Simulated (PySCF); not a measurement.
Predicted microwave data (CAM-B3LYP/def2-SVPD in PySCF (dipole) on a GFN2-xTB geometry, gas phase) for one isomer of C5H7N:

| Quantity | Value |
| --- | --- |
| Rotational constants | A = 4343, B = 3420, C = 1960 MHz |
| Dipole components | \|μa\| = 2.64 D, \|μb\| = 3.24 D, \|μc\| = 0.00 D |
| Inertial defect | -6.23 u·Å² |
| κ | 0.23 |

Question: Which structure is it? (One computed conformer of each.)
A. `[N:1]#[C:2][CH2:3][CH:4]1[CH2:5][CH2:6]1` with C2–C3–C4–C5 85° (cyclopropylacetonitrile)
B. `C/C=C(/C)C#N`
C. `[H]/[N:6]=[CH:5]/[CH:4]=[CH:3]\[CH:2]=[CH2:1]` with C1–C2–C3–C4 180°, C3–C4–C5–N6 180°

Answer: B. It is C/C=C(/C)C#N, an asymmetric top, point group Cs. The candidates at the same level (rigid rotor, commonest isotopes):

```csv
SMILES,A (MHz),B (MHz),C (MHz),μa (D),μb (D),μc (D),Δ (u·Å²),point group,rotor
[H]/N=C/C=C\C=C,15746,1604,1456,1.94,1.34,0.00,0.00,Cs,near-prolate asymmetric top
C/C=C(/C)C#N,4343,3420,1960,2.64,3.24,0.00,-6.23,Cs,asymmetric top
N#CCC1CC1,10928,2045,1865,3.77,1.76,0.35,-22.35,C1,near-prolate asymmetric top
```

`N#CCC1CC1` has A 152 % too high; `[H]/N=C/C=C\C=C` has A 263 % too high. In the right answer the mirror of this Cs structure is the ab plane, so μc vanishes by symmetry. No structure here is proved a minimum.

Time and hardware: 3 timed runs behind this (TDDFT CAM-B3LYP/def2-SVPD; inputs of 13 atoms) took 17 to 22 s of wall time each, on one thread (processor not recorded).
